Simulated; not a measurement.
Job for the program: R-CCSD(T)/aug-cc-pVDZ on NH3 (SMILES N) with ghost functions, monomers drawn apart or pushed together.

Input:
```yaml
crystal:
  periodic: [false, false, false]
  atoms:
    - {symbol: N, position_ang: [-0.25955426, 0.13668484, 3.53040251]}
    - {symbol: H, position_ang: [-1.14481084, 0.44034538, 3.91954883]}
    - {symbol: H, position_ang: [-0.04320701, -0.77060424, 3.92764723]}
    - {symbol: H, position_ang: [0.45279175, 0.78633435, 3.84439385]}
basis:
  gaussian:
    orbitals: aug-cc-pVDZ
    ghost_atoms:
      - {symbol: O, position_ang: [0.27258377, -0.06742873, -0.14027759]}
      - {symbol: H, position_ang: [0.04932037, -0.00882838, 0.80924720]}
      - {symbol: H, position_ang: [-0.56640305, -0.01017166, -0.60626815]}
magnetization: {spin_polarized: false}
correlation: {method: ccsd_t, electrons: outside_noble_gas}
scf: {lower_state_search: off}
```

What total energy does the run end on?

-56.4258 hartree (reference determinant -56.2056, T1 diagnostic 0.010).
